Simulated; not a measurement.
A made-up structure of C$_{3}$H$_{2}$F, doublet:

C1  (-1.475, -1.547, 0.924)
C2  (0.945, -0.129, -1.263)
C3  (0.289, 0.351, -0.152)
F4  (-0.622, -0.645, 0.394)
H5  (1.038, 0.624, 0.598)
H6  (-0.268, 1.247, -0.443)
(Å)

It is relaxed with PBE-D4/def2-SVP and then PBE0-D4/def2-TZVP. Atoms count as bonded within 1.22 times the sum of their covalent radii (H–H: 0.88 Å). The end point is not checked to be a true minimum.

Does its bonding change? (Judge from chemistry; the calculation decides.)

The calculation gives: Yes. Formed: C1–C2; broken: C3–F4.

Where it ends: The first stage lowers the energy by 4.78 eV in 20 steps. It ends as C₃H₂F ([CH2][C][C][F]):
C1  (-1.018, -1.054, 0.265)
C2  (-0.189, -0.196, 0.054)
C3  (0.749, 0.775, -0.185)
F4  (-1.890, -1.955, 0.487)
H5  (1.507, 1.004, 0.553)
H6  (0.748, 1.327, -1.116)
(Å)

Labels in which every atom is bracketed show which atoms are joined, not bond orders.

For scale, one of the runs: PBE0-D4/def2-TZVP relaxation, 136 basis functions, launched by `dft run in.yaml --threads 2 --pin off --events-out ev --progress --plain --max-ram 4352MiB`. The run took about 7.4 min on 2 CPU threads of an Arm Neoverse V2 (shared host).
